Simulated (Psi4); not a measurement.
**SF (Monosulfur monofluoride): UTPSSh/cc-pVTZ**

What is the energy change on altering one bond length of SF (Monosulfur monofluoride) at UTPSSh/cc-pVTZ? Input form: a Python script.

Program for the calculation: Psi4 1.11.

4 further runs of the same task are left out: 2 that didn't finish, 2 set aside as unsound or not needed.

## (1) The system as given

The species is SF (2 atoms), meant as a doublet with charge 0. As SMILES, `F[S]`. The coordinates come from a PBE0-D4/def2-TZVP relaxation.

Bond lengths: F1–S2 1.594 Å.

## (2) The energy at UTPSSh/cc-pVTZ

Input file fs.xyz:

```xyz
2
FS
F      0.000000     0.000000     0.016120
S      0.000000     0.000000     1.610410
```

Input file job.py:

```python
import psi4

psi4.set_memory(2200000000)
psi4.set_num_threads(1)
psi4.core.set_output_file('output.dat', False)

with open('fs.xyz') as f:
    atoms = ''.join(f.readlines()[2:])
m = psi4.geometry('0 2\n' + atoms + 'symmetry c1')

options = {'basis': 'cc-pVTZ', 'reference': 'uks', 'puream': True, 'e_convergence': 1e-09, 'd_convergence': 1e-08, 'scf_type': 'pk', 'dft_radial_points': 99, 'dft_spherical_points': 590, 'maxiter': 100}
psi4.set_options(options)

energy_value, wavefunction = psi4.energy('tpssh', molecule=m, return_wfn=True)
psi4.oeprop(wavefunction, 'LOWDIN_CHARGES', 'MAYER_INDICES', 'DIPOLE')
print(f'tpssh energy: {energy_value:.10f} Eh')
```

Launch:

```bash
$ python job.py
```

output.dat, shortened:

```text
[...]
  Running in c1 symmetry.
[...]
  Nuclear repulsion =   47.796522801046237
[...]
  Multiplicity = 2
[...]
  Nalpha       = 13
  Nbeta        = 12
[...]
    Number of basis functions: 64
[...]
   @UKS iter   1:  -498.00437111571676   -2.09997e-01   4.66305e-03 DIIS/ADIIS
[...]
   @UKS iter  11:  -498.02942424319406   -5.68434e-12   4.83749e-09 DIIS
[...]
   @S^2 Observed:                7.549218545E-01
[...]
    Orbital Energies [Eh]
    ---------------------
    Alpha Occupied:
       1A    -88.830230     2A    -24.650519     3A     -7.948310
       4A     -5.903372     5A     -5.902750     6A     -5.884641
       7A     -1.225661     8A     -0.708768     9A     -0.488226
      10A     -0.479899    11A     -0.461197    12A     -0.293725
      13A     -0.248331
    Alpha Virtual:
      14A     -0.072579    15A      0.258038    16A      0.279832
      17A      0.288244    18A      0.297698    19A      0.304332
      20A      0.306426    21A      0.345293    22A      0.375981
      23A      0.489502    24A      0.761282    25A      0.790991
[...]
  @UKS Final Energy:  -498.02942424319406
   => Energetics <=
    Nuclear Repulsion Energy =             47.7965228010462369
    One-Electron Energy =                -783.8156089329414726
    Two-Electron Energy =                 270.6037405614452496
    DFT Exchange-Correlation Energy =     -32.6140786727440002
    Empirical Dispersion Energy =           0.0000000000000000
    VV10 Nonlocal Energy =                  0.0000000000000000
    Total Energy =                       -498.0294242431940575
[...]
 Multipole Moments:
 ------------------------------------------------------------------------------------
     Multipole            Electronic (a.u.)      Nuclear  (a.u.)        Total (a.u.)
 ------------------------------------------------------------------------------------
 L = 1.  Multiply by 2.5417464519 to convert [e a0] to [Debye]
 Dipole X            :          0.0000000            0.0000000            0.0000000
 Dipole Y            :          0.0000000            0.0000000            0.0000000
 Dipole Z            :         -0.6872445            0.9590779            0.2718335
 Magnitude           :                                                    0.2718335
[...]
```

On the terminal:

```text
tpssh energy: -498.0294242432 Eh
```

It took 30 s on 1 thread of Intel Xeon at 2.50GHz (Skylake/Cascade Lake), shared host; peak memory 0.92 GiB.

## (3) The distorted shape at the same level

Input file calc.py:

```python
import psi4

psi4.set_memory(2200000000)
psi4.set_num_threads(1)
psi4.core.set_output_file('run.log', False)

m = psi4.geometry("""
0 2
F      0.000000     0.000000    -1.896990
S      0.000000     0.000000     1.610410
symmetry c1
""")

options = {'basis': 'cc-pVTZ', 'reference': 'uks', 'puream': True, 'e_convergence': 1e-09, 'd_convergence': 1e-08, 'scf_type': 'pk', 'dft_radial_points': 99, 'dft_spherical_points': 590, 'maxiter': 100}
psi4.set_options(options)

e_tot, wfn = psi4.energy("tpssh", return_wfn=True)
psi4.oeprop(wfn, "QUADRUPOLE", "DIPOLE", "MAYER_INDICES")
print(f'tpssh energy: {e_tot:.10f} Eh')
```

Launch:

```bash
$ python calc.py
```

run.log, shortened:

```text
[...]
  Running in c1 symmetry.
[...]
  Nuclear repulsion =   21.725927563574160
[...]
  Multiplicity = 2
[...]
  Nalpha       = 13
  Nbeta        = 12
[...]
    Number of basis functions: 64
[...]
   @UKS iter   1:  -497.50270574633339   -1.60127e-01   1.13300e-02 ADIIS/DIIS
[...]
   @UKS iter  26:  -497.89844514712223   -3.01270e-12   6.76256e-10 DIIS
[...]
   @S^2 Observed:                1.757518496E+00
[...]
  @UKS Final Energy:  -497.89844514712223
   => Energetics <=
    Nuclear Repulsion Energy =             21.7259275635741602
    One-Electron Energy =                -732.1230091475849804
    Two-Electron Energy =                 245.0098890842231469
    DFT Exchange-Correlation Energy =     -32.5112526473345298
    Empirical Dispersion Energy =           0.0000000000000000
    VV10 Nonlocal Energy =                  0.0000000000000000
    Total Energy =                       -497.8984451471222314
[...]
 Multipole Moments:
 ------------------------------------------------------------------------------------
     Multipole            Electronic (a.u.)      Nuclear  (a.u.)        Total (a.u.)
 ------------------------------------------------------------------------------------
 L = 1.  Multiply by 2.5417464519 to convert [e a0] to [Debye]
 Dipole X            :          0.0000000            0.0000000            0.0000000
 Dipole Y            :         -0.0000000            0.0000000           -0.0000000
 Dipole Z            :         -1.6302025            2.1099486            0.4797461
 Magnitude           :                                                    0.4797461
 L = 2.  Multiply by 1.3450342976 to convert [e a0^2] to [Debye ang]
 Quadrupole XX       :        -13.7405592            0.0000000          -13.7405592
 Quadrupole XY       :          0.0099204            0.0000000            0.0099204
[...]
```

On the terminal:

```text
tpssh energy: -497.8984451471 Eh
```

Wall time 51 s (1 thread of Intel Xeon at 2.50GHz (Skylake/Cascade Lake), shared host); peak memory 0.83 GiB.

## (4) Outcome

Level: UTPSSh/cc-pVTZ.

```
                                                         quantity          value
                                        first shape: total energy  -498.02942 Eh
                                       first shape: dipole moment         0.69 D
                  first shape: HOMO energy (highest over α and β)       -6.49 eV
                   first shape: LUMO energy (lowest over α and β)       -4.88 eV
                                                first shape: ⟨S²⟩          0.755
                                    distorted shape: total energy  -497.89845 Eh
                                   distorted shape: dipole moment         1.22 D
              distorted shape: HOMO energy (highest over α and β)       -7.27 eV
               distorted shape: LUMO energy (lowest over α and β)       -7.12 eV
                                            distorted shape: ⟨S²⟩          1.758
energy change with the F1–S2 bond stretched from 1.594 to 3.507 Å       3.564 eV
```

With the F1–S2 bond stretched from 1.594 to 3.507 Å the energy rises by 3.56 eV (344 kJ/mol). The first shape isn't relaxed at this level, so the change isn't measured from a minimum. ⟨S²⟩ (distorted shape) is 1.76 where a pure doublet has 0.75: the reference is spin-contaminated.
